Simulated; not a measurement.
System: C$_{2}$H$_{8}$BSi (charge 0, doublet). It need not be the lowest isomer of its formula. SMILES: CB(C)[SiH2]
Geometry from a B3LYP-D3(BJ)/def2-TZVP optimisation:
```xyz
12

C     -0.6218     1.6488     0.5190
B     -0.4039     0.1420     0.1241
C     -1.6128    -0.8632     0.1678
Si     1.3679    -0.4809    -0.4205
H     -1.5319     2.0489     0.0589
H     -0.7939     1.7014     1.6022
H      0.2041     2.3236     0.2909
H     -2.3004    -0.6136    -0.6511
H     -1.3570    -1.9183     0.0635
H     -2.1958    -0.7384     1.0869
H      2.5598     0.3904    -0.5412
H      1.6911    -1.8848    -0.7654
```
Charge 0, spin multiplicity 2.


Quantity: enthalpy of formation at 298 K (from the atomisation energy, B3LYP-D3(BJ)/def2-TZVP harmonic zero-point and thermal terms from the program, and the atoms' enthalpies of formation in the G2/97 table, which holds older values for B and Si; no spin-orbit terms, and no core term in the frozen-core levels), in kcal/mol. Correlated levels leave the core frozen unless marked. UHF or UKS for open shells. Spin-orbit coupling is left out. Non-relativistic. The coupled-cluster limit lacks core correlation, which all-electron functionals hold. Basis-set limits of correlation are two-point, X^-3; Hartree-Fock from the larger set.

| level | program | enthalpy of formation at 298 K (kcal/mol) |
|---|---|---|
| PBE-D3(BJ)/def2-TZVPD | unnamed code + dftd3 | 20.2 |
| BLYP-D3(BJ)/def2-TZVPD | unnamed code + dftd3 | 38.3 |
| B3LYP-D4/def2-TZVPD | unnamed code + dftd4 | 29.8 |
| PBE0/STO-3G | unnamed code | -243.5 |
| PBE0/6-31G* | unnamed code | 30.5 |
| r2SCAN0/def2-TZVPD | unnamed code | 34.4 |
| HSE06-D4/def2-TZVPD | unnamed code + dftd4 | 27.0 |

### Question
Estimate the value at CCSD(T)/CBS(cc-pV(T+d)Z,cc-pV(Q+d)Z) as computed with an electronic-structure code.

### Answer
36.6 kcal/mol, so HSE06-D4/def2-TZVPD differs from it by -9.6 kcal/mol.
